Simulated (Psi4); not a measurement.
Pair of molecules, SMILES C=C with SMILES C#C (the first has 6 atoms); geometry from B3LYP-D3(BJ)/def2-TZVP.
(charge 0, multiplicity 1):
```xyz
10

C     -0.717    -0.188    -0.118
C      0.604    -0.087    -0.162
H     -1.357     0.685    -0.164
H     -1.213    -1.148    -0.036
H      1.243    -0.960    -0.117
H      1.099     0.873    -0.245
C      0.064     0.157     3.616
C      0.107     0.255     4.808
H      0.027     0.069     2.555
H      0.145     0.343     5.867
```

Method: SAPT0/jun-cc-pV(D+d)Z in Psi4.

Problem. Which attractive term is largest, and how does the interaction split up?

Solution. electrostatics -2.25, exchange 2.65, induction -0.61, dispersion -1.13, total -1.33 kcal/mol; the largest attraction is electrostatics.
